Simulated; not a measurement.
# C2H7B (SMILES BCC) at BCCD(T)/cc-pVDZ

Aim: the energy change on altering one bond length of C2H7B at BCCD(T)/cc-pVDZ, from 2 runs. 

The results are computed with an electronic-structure code.

47 further runs of the same task are left out: 47 set aside as unsound or not needed. Runs told in other sessions of the task aren't counted.

### Step 1. Starting point

C2H7B has 10 atoms, charge 0, and is taken as a singlet. SMILES: `BCC`. Geometry: relaxed at PBE0-D4/def2-TZVP.

Bond lengths: B1–C2 1.551 Å, C2–C3 1.522 Å, B1–H4 1.200 Å, B1–H5 1.199 Å, C2–H6 1.102 Å, C2–H7 1.102 Å, C3–H8 1.093 Å, C3–H9 1.093 Å, C3–H10 1.093 Å. Some angles: B1–C2–C3 118.3°, B1–C2–H6 106.6°, B1–C2–H7 106.4°, C3–C2–H6 111.1°, C3–C2–H7 111.1°, C2–B1–H4 122.2°, C2–B1–H5 119.5°, C2–C3–H8 112.2°, C2–C3–H9 111.1°, C2–C3–H10 111.1°.

### Step 2. The energy at BCCD(T)/cc-pVDZ

The input, job.yaml:

```yaml
crystal:
  periodic: [false, false, false]
  atoms:
    - {symbol: B, position_ang: [-0.923200, 0.854800, -0.729500]}
    - {symbol: C, position_ang: [0.421700, 0.293700, -0.199000]}
    - {symbol: C, position_ang: [0.384700, -0.913600, 0.727600]}
    - {symbol: H, position_ang: [-1.979600, 0.366600, -0.436300]}
    - {symbol: H, position_ang: [-0.919600, 1.807100, -1.458300]}
    - {symbol: H, position_ang: [0.950700, 1.138100, 0.271400]}
    - {symbol: H, position_ang: [1.046800, 0.094100, -1.084500]}
    - {symbol: H, position_ang: [1.384300, -1.226700, 1.039300]}
    - {symbol: H, position_ang: [-0.190300, -0.697600, 1.631400]}
    - {symbol: H, position_ang: [-0.092300, -1.767800, 0.240900]}
basis:
  gaussian: {orbitals: cc-pVDZ}
scf: {omitted_lower_state_checks: [cluster_reference, increment]}
accuracy: high
correlation: {method: bccd_t, frozen_orbitals: {B: 1, C: 1, H: 0}}
```

Launch:

```bash
$ dft run job.yaml --threads 1 --pin off --max-ram 2610MiB --events-out events.jsonl --progress --plain --runs-dir runs
```

Standard output (excerpt; [...] marks lines left out):

```text
Warning: RAYON_NUM_THREADS=1 ignored (pool sized by the plan → 1); use --threads N
Functional definition: HF
  name "HF"
[...]
1881 factors; integrals over basis functions are off by at most 3.1e-9 eV
[...]
mean field -2843.06843767 eV, -104.4808379834 hartree, gradient 9.2e-9 eV, S^2 0.000000; 0 other end points of the search recorded, 0 dependent functions left out
3 core orbitals not correlated: weight in the atoms' cores, before any rotation towards them, 1.000 or more for the frozen orbitals, at most 0.000 for the correlated occupied ones
reference -2843.06843767 eV, -104.4808379834 hartree; 9, 9 occupied and 65, 65 virtual orbitals, 1881 factors
second order -10.25226616 eV of doubles, -0.00000000 eV of singles
cycle   1  -11.23762989 eV  change   -9.9e-1 eV  update   6.7e-2
[...]
cycle  19  -11.59448430 eV  change   7.1e-10 eV  update   1.8e-9
perturbative correction -0.31049160 eV, -0.0114103557 hartree
Total energy: -2854.97341356 eV, -104.9183377779 hartree
Checks for a lower state left out: cluster_reference, increment
```

Run time: 13 s. Hardware: 1 thread of Arm Neoverse V1, shared host; peak memory 0.55 GiB.

### Step 3. The distorted shape

The input, molecule.yaml:

```yaml
crystal:
  periodic: [false, false, false]
  atoms:
    - {symbol: B, position_ang: [-1.016991, 0.884748, -0.596639]}
    - {symbol: C, position_ang: [0.327909, 0.323648, -0.066139]}
    - {symbol: C, position_ang: [0.290909, -0.883652, 0.860461]}
    - {symbol: H, position_ang: [-2.073391, 0.396548, -0.303439]}
    - {symbol: H, position_ang: [-1.013391, 1.837048, -1.325439]}
    - {symbol: H, position_ang: [0.856909, 1.168048, 0.404261]}
    - {symbol: H, position_ang: [1.046800, 0.094100, -1.084500]}
    - {symbol: H, position_ang: [1.290509, -1.196752, 1.172161]}
    - {symbol: H, position_ang: [-0.284091, -0.667652, 1.764261]}
    - {symbol: H, position_ang: [-0.186091, -1.737852, 0.373761]}
basis:
  gaussian:
    orbitals: cc-pVDZ
correlation:
  method: bccd_t
  frozen_orbitals: {B: 1, C: 1, H: 0}
accuracy: high
scf:
  omitted_lower_state_checks: [cluster_reference, increment]
```

Launch:

```bash
$ dft run molecule.yaml --threads 1 --pin off --max-ram 2610MiB --events-out events.jsonl --progress --plain --runs-dir runs
```

Standard output (excerpt; [...] marks lines left out):

```text
Warning: RAYON_NUM_THREADS=1 ignored (pool sized by the plan → 1); use --threads N
[... 2 set-up lines as earlier in the session ...]
[...]
1888 factors; integrals over basis functions are off by at most 3.3e-9 eV
[...]
mean field -2842.72268390 eV, -104.4681317666 hartree, gradient 8.5e-9 eV, S^2 0.000000; 0 other end points of the search recorded, 0 dependent functions left out
3 core orbitals not correlated: weight in the atoms' cores, before any rotation towards them, 1.000 or more for the frozen orbitals, at most 0.000 for the correlated occupied ones
reference -2842.72268390 eV, -104.4681317666 hartree; 9, 9 occupied and 65, 65 virtual orbitals, 1888 factors
second order -10.30519463 eV of doubles, -0.00000000 eV of singles
cycle   1  -11.29123806 eV  change   -9.9e-1 eV  update   7.0e-2
[...]
cycle  21  -11.66389627 eV  change  -1.2e-10 eV  update  7.8e-10
perturbative correction -0.32168623 eV, -0.0118217509 hartree
Total energy: -2854.70826640 eV, -104.9085937996 hartree
Checks for a lower state left out: cluster_reference, increment
```

Run time: 14 s. Hardware: 1 thread of Arm Neoverse V1, shared host; peak memory 0.55 GiB.

### Step 4. What came out

Level: BCCD(T)/cc-pVDZ, 3 core orbitals frozen.

| quantity | value |
| --- | --- |
| first shape: total energy | -104.91834 Eh |
| first shape: correlation energy (3 core orbitals frozen) | -437.5 mEh |
| first shape: (T) correction | -11.41 mEh |
| distorted shape: total energy | -104.90859 Eh |
| distorted shape: correlation energy (3 core orbitals frozen) | -440.5 mEh |
| distorted shape: (T) correction | -11.82 mEh |
| energy change with the C2–H7 bond stretched from 1.102 to 1.267 Å | 0.265 eV |

In words: With the C2–H7 bond stretched from 1.102 to 1.267 Å the energy rises by 0.27 eV (25.6 kJ/mol). The first shape isn't relaxed at this level, so the change isn't measured from a minimum. The triples (first shape) make up 2.6 % of the correlation energy. The triples (distorted shape) make up 2.7 % of the correlation energy.
